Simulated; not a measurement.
Solid iodine: PBE at its full settings (plane-wave cutoff 520 eV, 8×8×4 k mesh (along the axes of the cell as run), Fermi–Dirac smearing 0.01 eV, scalar-relativistic PAW data made under PBE) and at cheaper ones, in a cell of 4 atoms with Γ-centred meshes.

```json
[
 {"level and setting": "PBE", "volume per atom (Å³/atom)": "51.51"},
 {"level and setting": "PBE (2×2×2 k mesh)", "volume per atom (Å³/atom)": "?"},
 {"level and setting": "PBE (4×4×4 k mesh)", "volume per atom (Å³/atom)": "51.54"},
 {"level and setting": "PBE (6×6×6 k mesh)", "volume per atom (Å³/atom)": "51.61"},
 {"level and setting": "PBE (Fermi-Dirac smearing of 0.3 eV)", "volume per atom (Å³/atom)": "51.70"}
]
```

Problem. Estimate the withheld entries.

Solution. 
- PBE (2×2×2 k mesh), volume per atom (Å³/atom): 60.46

Largest shifts from the full settings: equilibrium volume per atom +17.4 % (PBE (2×2×2 k mesh)).

The full settings aren't shown to be converged themselves. The volumes come from fits of energy against volume, which are loose for so soft a crystal: fits of the pressure give 51.53 instead of 51.61 Å³/atom for the 6×6×6 mesh and 51.60 instead of 51.70 for the smearing of 0.3 eV. The small differences between the rows other than 2×2×2 therefore don't rank these settings.

Caveats: for a layered or molecular solid the relaxed cell lies over 5 % above the published volume, where the minimum can be shallow (PBE, PBE (2×2×2 k mesh), PBE (4×4×4 k mesh), PBE (6×6×6 k mesh), PBE (Fermi-Dirac smearing of 0.3 eV)); the cell comes from a level without a dispersion term, which matters for the spacing of layers, chains or molecules (PBE, PBE (2×2×2 k mesh), PBE (4×4×4 k mesh), PBE (6×6×6 k mesh), PBE (Fermi-Dirac smearing of 0.3 eV)). The program's density-functional and Hartree–Fock values are scalar-relativistic unless marked +SOC, with PAW data made under PBE.

Run with cheap settings on purpose, which may leave them unconverged: PBE (2×2×2 k mesh), PBE (4×4×4 k mesh), PBE (6×6×6 k mesh), PBE (Fermi-Dirac smearing of 0.3 eV).
